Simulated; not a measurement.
# What a trial cell of Hf2Ga relaxes into

Level of theory: DFT PBE, scalar-relativistic, plane waves, PAW. Cutoff 420 eV, Γ-centred k mesh, Gaussian smearing, no spin polarisation in the final step.

Hf2Ga was placed on the cubic Laves (C15) structure type (Fd-3m, No. 227), with Ga in place of Mg, Hf in place of Cu, at a guessed volume.

```
CELL_PARAMETERS angstrom
0.00000 3.90511 3.90511
3.90511 0.00000 3.90511
3.90511 3.90511 0.00000
ATOMIC_POSITIONS crystal
Hf 0.62500 0.62500 0.62500
Hf 0.12500 0.62500 0.62500
Hf 0.62500 0.62500 0.12500
Hf 0.62500 0.12500 0.62500
Ga 0.00000 0.00000 0.00000
Ga 0.25000 0.25000 0.25000
```

Cell and atoms relax at zero pressure; the relaxation can't lower the symmetry of the start. After a coarse first stage the cell is made exact in the group found at 0.06 Å.

Formation energies are uncorrected and refer to the elements' standard structures at the same level.

What does it relax into?

It keeps Fd-3m (No. 227). The result has the cubic Laves (C15) structure. Conventional cell: a = 8.079 Å. Hf is coordinated by 6 Hf at 2.86 Å and 6 Ga at 3.35 Å; Ga has 12 Hf at 3.35 Å and 4 Ga at 3.50 Å.

```
Hf Ga
1.0
     0.00000    4.03937    4.03937
     4.03937    0.00000    4.03937
     4.03937    4.03937    0.00000
Hf Ga
4 2
Direct
  0.62500 0.62500 0.62500
  0.12500 0.62500 0.62500
  0.62500 0.62500 0.12500
  0.62500 0.12500 0.62500
  0.00000 0.00000 0.00000
  0.25000 0.25000 0.25000
```

What are its volume, energy, density and gap?

The volume per atom is 21.97 Å³, the density is 10.75 g/cm³ and the energy over the elements is 0.41 eV/atom. The gap on the 8×8×8 mesh is 0 eV (a metal).

The final run used a 8×8×8 mesh on its 6-atom cell and 0.10 eV smearing. The k mesh leaves about 4 meV/atom of noise in metals. Spin–orbit coupling is left out. A structure relaxed within its symmetry needn't be a true minimum.

Time and hardware: 5 timed runs behind this (inputs of 2 to 6 atoms) took 4.3 to 36 s of wall time each (median 21 s), on one thread (processor not recorded). Of these: PBE single point, 4.3 s; PBE cell relaxation (2 runs), 21 to 36 s each. Each time covers all that its run computed. The program was a development build.
